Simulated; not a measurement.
Q: Name a neutral molecule of C, N and H with LUMO energy (B3LYP/def2-TZVPP) between 0.55 and 0.85 eV and size of the dipole moment (B3LYP/def2-TZVPP) between 0.90 and 1.20 D (PBE0-D4/def2-TZVP geometry).

A: `CCCNC` (0.81 eV, 0.95 D). Other molecules can fit too; these were computed, each in one conformer that needn't be the lowest.

B3LYP here is the variant with VWN-RPA as its local correlation; programs differ in this.

Wall-clock time of a run on this molecule: PBE0-D4/def2-TZVP vibrational analysis, 2.6 min. It ran on 4 threads of Intel Xeon Platinum 8581C. Shared host; development build.
